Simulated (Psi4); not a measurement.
# CH4Si (SMILES C[SiH]) at HSE06/def2-TZVP, part 2 of 2

Psi4 1.11.

### Step 3. The distorted shape at the same level

input.in

```
memory 2.2 GB

molecule {
  C      1.182545    -0.313081    -0.692011
  Si     2.193345     0.262719     0.800589
  H     -1.156900    -0.410100    -0.102200
  H      1.491045    -1.282681    -1.084711
  H      1.252045     0.434919    -1.492511
  H      1.418245     1.572919     0.962289
  symmetry c1
}

set globals {
  basis                def2-TZVP
  puream               true
  e_convergence        1e-09
  d_convergence        1e-08
  scf_type             pk
  dft_radial_points    99
  dft_spherical_points 590
}

energy_value, wavefunction = gradient('hse06', return_wfn=True)
oeprop(wavefunction, 'DIPOLE', 'WIBERG_LOWDIN_INDICES', 'MAYER_INDICES')
```

Launch:

```sh
psi4 -n 1 input.in input.out
```

input.out:

```text
Psi4 1.11 release

gradient() will perform analytic gradient computation.

   => Loading Basis Set <=

    Name: DEF2-TZVP
    Role: ORBITAL
    Keyword: BASIS

         ---------------------------------------------------------
                                   SCF
                              RKS Reference
                        1 Threads,   2098 MiB Core
         ---------------------------------------------------------

  ==> Geometry <==

    Molecular point group: c1
    Full point group: C1

    Geometry (in Angstrom), charge = 0, multiplicity = 1:

       Center              X                  Y                   Z               Mass
    ------------   -----------------  -----------------  -----------------  -----------------
         C           -0.603065161745    -0.401942124156    -0.972942974626    12.000000000000
         SI           0.407734838255     0.173857875844     0.519657025374    27.976926534650
         H           -2.942510161745    -0.498961124156    -0.383131974626     1.007825032230
         H           -0.294565161745    -1.371542124156    -1.365642974626     1.007825032230
         H           -0.533565161745     0.346057875844    -1.773442974626     1.007825032230
         H           -0.367365161745     1.484057875844     0.681357025374     1.007825032230

  Running in c1 symmetry.

  Rotational constants: A =      1.81119  B =      0.38642  C =      0.35660 [cm^-1]
  Rotational constants: A =  54297.99975  B =  11584.72245  C =  10690.53768 [MHz]
  Nuclear repulsion =   45.863788213687393

  Charge       = 0
  Multiplicity = 1
  Electrons    = 24
  Nalpha       = 12
  Nbeta        = 12

  ==> Algorithm <==

  SCF Algorithm Type is PK.
  DIIS enabled.
  MOM disabled.
  Fractional occupation disabled.
  Guess Type is SAD.
  Energy threshold   = 1.00e-09
  Density threshold  = 1.00e-08
  Integral threshold = 1.00e-12

  ==> Primary Basis <==

  Basis Set: DEF2-TZVP
    Blend: DEF2-TZVP
    Number of shells: 40
    Number of basis functions: 92
    Number of Cartesian functions: 102
    Spherical Harmonics?: true
    Max angular momentum: 3

  ==> DFT Potential <==

   => LibXC <=

    Version 7.1.2

   => Composite Functional: HSE06 <=

    HSE06 Hyb-GGA Exchange-Correlation Functional

    Deriv               =              1
    GGA                 =           TRUE
    Meta                =          FALSE

    Exchange Hybrid     =           TRUE
    MP2 Hybrid          =          FALSE

   => Exchange Functionals <=

    1.0000   short-range part of the PBE (default w=0 gives PBEh) [omega = 0.1100]
    -0.2500   short-range part of the PBE (default w=0 gives PBEh) [omega = 0.1100]

   => Exact (HF) Exchange <=

    -0.2500            HF,LR [omega = 0.1100]
    0.2500               HF

   => Correlation Functionals <=

    1.0000   Perdew, Burke & Ernzerhof

   => LibXC Density Thresholds  <==

    XC_HYB_GGA_XC_HSE06:  1.00E-15

   => Molecular Quadrature <=

    Radial Scheme          =       TREUTLER
    Pruning Scheme         =           NONE
    Nuclear Scheme         =       TREUTLER

    Blocking Scheme        =         OCTREE
    BS radius alpha        =              1
    Pruning alpha          =              1
    Radial Points          =             99
    Spherical Points       =            590
    Total Points           =         336656
    Total Blocks           =           2490
    Max Points             =            256
    Max Functions          =             91
    Weights Tolerance      =       1.00E-15

  ==> Integral Setup <==

  Using in-core PK algorithm.
   Calculation information:
      Number of atoms:                   6
      Number of AO shells:              40
      Number of primitives:             71
      Number of atomic orbitals:       102
      Number of basis functions:        92

      Integral cutoff                 1.00e-12
      Number of threads:                 1

  Performing in-core PK
  Using 27458343 doubles for integral storage.
  We computed 321015 shell quartets total.
  Whereas there are 336610 unique shell quartets.

  Computing range-separated integrals for PK
  We computed 321015 wK shell quartets total.
  Whereas there are 336610 wK unique shell quartets.

  ==> DiskJK: Disk-Based J/K Matrices <==

    J tasked:                  Yes
    K tasked:                  Yes
    wK tasked:                 Yes
    Omega:               1.100E-01
    Memory [MiB]:              792
    Schwarz Cutoff:          1E-12

  Cached 100.0% of DFT collocation blocks in 0.763 [GiB].

  Minimum eigenvalue in the overlap matrix is 1.7166327899E-03.
  Reciprocal condition number of the overlap matrix is 2.7868083860E-04.
    Using symmetric orthogonalization.

  ==> Pre-Iterations <==

  SCF Guess: Superposition of Atomic Densities via on-the-fly atomic UHF (no occupation information).

   -------------------------
    Irrep   Nso     Nmo
   -------------------------
     A         92      92
   -------------------------
    Total      92      92
   -------------------------

  ==> Iterations <==

                        Total Energy        Delta E     RMS |[F,P]|

   @RKS iter SAD:  -329.03052475504023   -3.29031e+02   0.00000e+00
   @RKS iter   1:  -329.05185601138237   -2.13313e-02   9.81503e-03 DIIS/ADIIS
   @RKS iter   2:  -327.84657957979357    1.20528e+00   1.41627e-02 DIIS/ADIIS
   @RKS iter   3:  -329.57018755115769   -1.72361e+00   2.41799e-03 DIIS/ADIIS
   @RKS iter   4:  -329.41250627099498    1.57681e-01   3.96153e-03 DIIS/ADIIS
   @RKS iter   5:  -329.62351374313414   -2.11007e-01   1.08010e-03 DIIS/ADIIS
   @RKS iter   6:  -329.63144251410563   -7.92877e-03   3.10835e-04 DIIS/ADIIS
   @RKS iter   7:  -329.63229550293818   -8.52989e-04   2.12179e-04 DIIS/ADIIS
   @RKS iter   8:  -329.63268185265196   -3.86350e-04   3.21467e-05 DIIS
   @RKS iter   9:  -329.63268990507572   -8.05242e-06   1.50467e-05 DIIS
   @RKS iter  10:  -329.63269147617984   -1.57110e-06   2.93587e-06 DIIS
   @RKS iter  11:  -329.63269156735868   -9.11788e-08   8.04137e-07 DIIS
   @RKS iter  12:  -329.63269157486559   -7.50691e-09   1.47396e-07 DIIS
   @RKS iter  13:  -329.63269157338044    1.48515e-09   1.77959e-08 DIIS
   @RKS iter  14:  -329.63269157338124   -7.95808e-13   7.22609e-09 DIIS
  Energy and wave function converged.

  ==> Post-Iterations <==

   Electrons on quadrature grid:
      Ntotal   =   24.0000007907 ; deviation = 7.907e-07

    Orbital Energies [Eh]
    ---------------------

    Doubly Occupied:

       1A    -66.264934     2A    -10.258618     3A     -5.333702
       4A     -3.672154     5A     -3.664474     6A     -3.662257
       7A     -0.696187     8A     -0.484221     9A     -0.426380
      10A     -0.324822    11A     -0.282566    12A     -0.227358

    Virtual:

      13A     -0.156952    14A     -0.090164    15A      0.009208
      16A      0.056070    17A      0.077614    18A      0.092561
      19A      0.166375    20A      0.176715    21A      0.182907
      22A      0.194150    23A      0.196478    24A      0.210006
      25A      0.247147    26A      0.257739    27A      0.282299
      28A      0.299928    29A      0.317439    30A      0.359230
      31A      0.386645    32A      0.433271    33A      0.460647
      34A      0.493036    35A      0.553538    36A      0.732421
      37A      0.750611    38A      0.818024    39A      0.876106
      40A      0.886718    41A      0.935812    42A      0.949266
      43A      0.970447    44A      0.983381    45A      1.005449
      46A      1.056819    47A      1.095345    48A      1.111222
      49A      1.121117    50A      1.190708    51A      1.210567
      52A      1.299713    53A      1.313699    54A      1.340398
      55A      1.431260    56A      1.455664    57A      1.464733
      58A      1.523902    59A      1.560134    60A      1.608294
      61A      1.659770    62A      1.686854    63A      1.776663
      64A      1.865665    65A      1.945341    66A      1.979365
      67A      2.128212    68A      2.175435    69A      2.207329
      70A      2.305160    71A      2.313375    72A      2.329799
      73A      2.535193    74A      2.681182    75A      2.709905
      76A      2.843542    77A      3.021390    78A      3.058175
      79A      3.108753    80A      3.182867    81A      3.213219
      82A      3.296714    83A      3.384039    84A      3.469546
      85A      3.477901    86A      4.148889    87A      4.282048
      88A      6.027730    89A      6.124752    90A      6.358254
      91A     10.377010    92A     21.921275

    Final Occupation by Irrep:
              A
    DOCC [    12 ]
    NA   [    12 ]
    NB   [    12 ]

  @RKS Final Energy:  -329.63269157338124

   => Energetics <=

    Nuclear Repulsion Energy =             45.8637882136873927
    One-Electron Energy =                -545.2804084228954480
    Two-Electron Energy =                 190.8874866393405227
    DFT Exchange-Correlation Energy =     -21.1035580035136796
    Empirical Dispersion Energy =           0.0000000000000000
    VV10 Nonlocal Energy =                  0.0000000000000000
    Total Energy =                       -329.6326915733812370

Computation Completed

Properties will be evaluated at   0.000000,   0.000000,   0.000000 [a0]

Properties computed using the SCF density matrix

 Multipole Moments:

 ------------------------------------------------------------------------------------
     Multipole            Electronic (a.u.)      Nuclear  (a.u.)        Total (a.u.)
 ------------------------------------------------------------------------------------

 L = 1.  Multiply by 2.5417464519 to convert [e a0] to [Debye]
 Dipole X            :          4.2451638           -3.8703649            0.3747990
 Dipole Y            :          0.0820869           -0.0340717            0.0480152
 Dipole Z            :          2.4447411           -2.6518912           -0.2071501
 Magnitude           :                                                    0.4309186

 ------------------------------------------------------------------------------------

	total time  =         35 seconds =       0.58 minutes

         ------------------------------------------------------------
                                   SCF GRAD
         ------------------------------------------------------------

  ==> Geometry <==

    Molecular point group: c1
    Full point group: C1

    Geometry (in Angstrom), charge = 0, multiplicity = 1:

       Center              X                  Y                   Z               Mass
    ------------   -----------------  -----------------  -----------------  -----------------
         C           -0.603065161745    -0.401942124156    -0.972942974626    12.000000000000
         SI           0.407734838255     0.173857875844     0.519657025374    27.976926534650
         H           -2.942510161745    -0.498961124156    -0.383131974626     1.007825032230
         H           -0.294565161745    -1.371542124156    -1.365642974626     1.007825032230
         H           -0.533565161745     0.346057875844    -1.773442974626     1.007825032230
         H           -0.367365161745     1.484057875844     0.681357025374     1.007825032230

  Nuclear repulsion =   45.863788213687393

  ==> Basis Set <==

  Basis Set: DEF2-TZVP
    Blend: DEF2-TZVP
    Number of shells: 40
    Number of basis functions: 92
    Number of Cartesian functions: 102
    Spherical Harmonics?: true
    Max angular momentum: 3

  ==> DirectJKGrad: Integral-Direct SCF Gradients <==

    Gradient:                    1
    J tasked:                  Yes
    K tasked:                  Yes
    wK tasked:                 Yes
    Omega:               1.100E-01
    Integrals threads:           1
    Schwarz Cutoff:          1E-12

  ==> DFT Potential <==

   => LibXC <=

    Version 7.1.2

   => Composite Functional: HSE06 <=

    HSE06 Hyb-GGA Exchange-Correlation Functional

    Deriv               =              1
    GGA                 =           TRUE
    Meta                =          FALSE

    Exchange Hybrid     =           TRUE
    MP2 Hybrid          =          FALSE

   => Exchange Functionals <=

    1.0000   short-range part of the PBE (default w=0 gives PBEh) [omega = 0.1100]
    -0.2500   short-range part of the PBE (default w=0 gives PBEh) [omega = 0.1100]

   => Exact (HF) Exchange <=

    -0.2500            HF,LR [omega = 0.1100]
    0.2500               HF

   => Correlation Functionals <=

    1.0000   Perdew, Burke & Ernzerhof

   => LibXC Density Thresholds  <==

    XC_HYB_GGA_XC_HSE06:  1.00E-15

   => Molecular Quadrature <=

    Radial Scheme          =       TREUTLER
    Pruning Scheme         =           NONE
    Nuclear Scheme         =       TREUTLER

    Blocking Scheme        =         OCTREE
    BS radius alpha        =              1
    Pruning alpha          =              1
    Radial Points          =             99
    Spherical Points       =            590
    Total Points           =         336656
    Total Blocks           =           2490
    Max Points             =            256
    Max Functions          =             91
    Weights Tolerance      =       1.00E-15

  -Total Gradient:
     Atom            X                  Y                   Z
    ------   -----------------  -----------------  -----------------
       1       -0.001374482319    -0.004433287520    -0.016501177479
       2        0.019177534134    -0.001501001985     0.009747999989
       3       -0.042473860519    -0.000638655600     0.011001504759
       4        0.016407620403     0.005168984090    -0.000750670232
       5        0.011273233654    -0.000565892026    -0.000351906125
       6       -0.003020638743     0.001970292815    -0.003154950446

	total time  =          8 seconds =       0.13 minutes

Properties will be evaluated at   0.000000,   0.000000,   0.000000 [a0]
OEProp: No title given, name of density matrix used for the following properties is 'SCF density'

 Multipole Moments:

 ------------------------------------------------------------------------------------
     Multipole            Electronic (a.u.)      Nuclear  (a.u.)        Total (a.u.)
 ------------------------------------------------------------------------------------

 L = 1.  Multiply by 2.5417464519 to convert [e a0] to [Debye]
 Dipole X            :          4.2451638           -3.8703649            0.3747990
 Dipole Y            :          0.0820869           -0.0340717            0.0480152
 Dipole Z            :          2.4447411           -2.6518912           -0.2071501
 Magnitude           :                                                    0.4309186

 ------------------------------------------------------------------------------------

  Mayer Bond Indices:

  Irrep: 1 Size: 6 x 6

                 1                   2                   3                   4                   5

    1     0.00000000000000     1.10906982027625     0.73978148276696     0.93457925371616     0.91810306227775
    2     1.10906982027625     0.00000000000000     0.22233468495519     0.00842299718379     0.04107049129353
    3     0.73978148276696     0.22233468495519     0.00000000000000     0.00661420441259     0.00781177105599
    4     0.93457925371616     0.00842299718379     0.00661420441259     0.00000000000000    -0.00502776980567
    5     0.91810306227775     0.04107049129353     0.00781177105599    -0.00502776980567     0.00000000000000
    6     0.01124312133628     0.92732788764429     0.01307395322189     0.00273211591255    -0.00158350836707

                 6

    1     0.01124312133628
    2     0.92732788764429
    3     0.01307395322189
    4     0.00273211591255
    5    -0.00158350836707
    6     0.00000000000000

  Atomic Valences:

 #  #
 Irrep: 1
      1:    3.712776740373405
      2:    2.308225881353065
      3:    0.989616096412618
      4:    0.947320801419420
      5:    0.960374046454533
      6:    0.952793569747948

  Wiberg Bond Indices using Orthogonal Lowdin Orbitals:

  Irrep: 1 Size: 6 x 6

                 1                   2                   3                   4                   5

    1     0.00000000000000     1.60584757076523     0.69971476187900     0.93590110463388     0.91416932061134
    2     1.60584757076523     0.00000000000000     0.25870385085416     0.09062089368098     0.11290503708662
    3     0.69971476187900     0.25870385085416     0.00000000000000     0.01652672868769     0.01436445167083
    4     0.93590110463388     0.09062089368098     0.01652672868769     0.00000000000000     0.03243430697765
    5     0.91416932061134     0.11290503708662     0.01436445167083     0.03243430697765     0.00000000000000
    6     0.07300414680861     0.96999395644100     0.01363659688871     0.00712514599374     0.00343427262680

                 6

    1     0.07300414680861
    2     0.96999395644100
    3     0.01363659688871
    4     0.00712514599374
    5     0.00343427262680
    6     0.00000000000000

  Atomic Valences:

 #  #
 Irrep: 1
      1:    4.228636904698064
      2:    3.038071308827987
      3:    1.002946389980396
      4:    1.082608179973948
      5:    1.077307388973242
      6:    1.067194118758856

    Psi4 run time: 0:00:43.07
```

Wall time 44 s (1 thread of AMD EPYC 7R43 (Zen 3), shared host); peak memory 1.2 GiB.

### Step 4. What came out

What follows sums up all 2 parts.

Level: HSE06/def2-TZVP.

| quantity | value |
| --- | --- |
| first shape: total energy | -329.80085 Eh |
| first shape: dipole moment | 1.15 D |
| first shape: HOMO energy | -5.91 eV |
| first shape: LUMO energy | -2.91 eV |
| first shape: HOMO–LUMO gap | 3.00 eV |
| first shape: largest force on an atom | 0.024 eV/Å |
| distorted shape: total energy | -329.63269 Eh |
| distorted shape: dipole moment | 1.10 D |
| distorted shape: HOMO energy | -6.19 eV |
| distorted shape: LUMO energy | -4.27 eV |
| distorted shape: HOMO–LUMO gap | 1.92 eV |
| distorted shape: largest force on an atom | 2.256 eV/Å |
| energy change with the C1–H3 bond stretched from 1.098 to 2.415 Å | 4.576 eV |

**Reading.** One bond (distorted shape) is far stretched, which a spin-restricted single reference describes badly; a broken-symmetry solution may lie lower. With the C1–H3 bond stretched from 1.098 to 2.415 Å the energy rises by 4.58 eV (442 kJ/mol). A restricted reference can't describe the breaking bond well at this length.
